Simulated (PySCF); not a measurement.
Cartesian coordinates in Å; atom numbers follow the order of the lines, from 1:
```xyz
17

C     2.790    0.046    0.720
C     1.576   -0.518    0.061
C     0.455    0.157   -0.212
C    -0.765   -0.441   -0.856
N    -1.966   -0.448   -0.041
C    -2.548    0.845    0.221
H     3.675   -0.038    0.067
H     3.034   -0.503    1.645
H     2.656    1.107    0.978
H     1.624   -1.579   -0.225
H     0.400    1.218    0.066
H    -0.538   -1.478   -1.157
H    -1.002    0.104   -1.787
H    -1.781   -0.938    0.831
H    -2.825    1.324   -0.733
H    -3.477    0.724    0.801
H    -1.904    1.563    0.772
```

Geometry: PBE0-D3(BJ)/def2-SVP; GIAO shifts from PySCF 2.14, gas phase, non-relativistic, averaged over equivalent atoms.

At PBE0/STO-3G (41 basis functions, 4.5 s wall time on 1 thread of an Arm Neoverse V1, shared host):
```csv
atoms,δ (ppm)
C2,110.1
C3,108.9
C4,46.8
C6,35.5
C1,23.4
N5,9.0
H11,5.06
H10,5.00
H12/H13,2.20
H15/H16/H17,1.44
H7/H8/H9,1.41
H14,-1.12
```

References, each an isolated molecule treated in the same way: $^{13}$C (σref 234.69) and $^{1}$H (σref 32.60) against TMS; $^{15}$N (σref 294.71) vs NH3.

Question: Predict the values at PBE0/def2-SVP on the same geometry.

Answer: 
```csv
atoms,δ at PBE0/def2-SVP,change
C2,127.3,+17.2
C3,128.8,+19.9
C4,52.0,+5.2
C6,33.3,-2.2
C1,19.0,-4.4
N5,37.1,+28.1
H11,6.04,+0.98
H10,5.41,+0.41
H12/H13,2.91,+0.71
H15/H16/H17,2.25,+0.81
H7/H8/H9,1.56,+0.15
H14,-0.82,+0.30
```

References, each an isolated molecule treated in the same way: TMS for $^{13}$C (σref 193.72) and $^{1}$H (σref 31.34); $^{15}$N (σref 269.84) against NH3.

The largest change is at N5 (amine nitrogen). Cost: 139 basis functions, 16 s wall time on 1 thread of an Arm Neoverse V1, shared host. The order of the carbon signals changes between the two levels.

Experimental scales use liquid or dissolved standards, which lie at an offset from isolated NH3 (liquid NH3: subtract about 20 ppm).
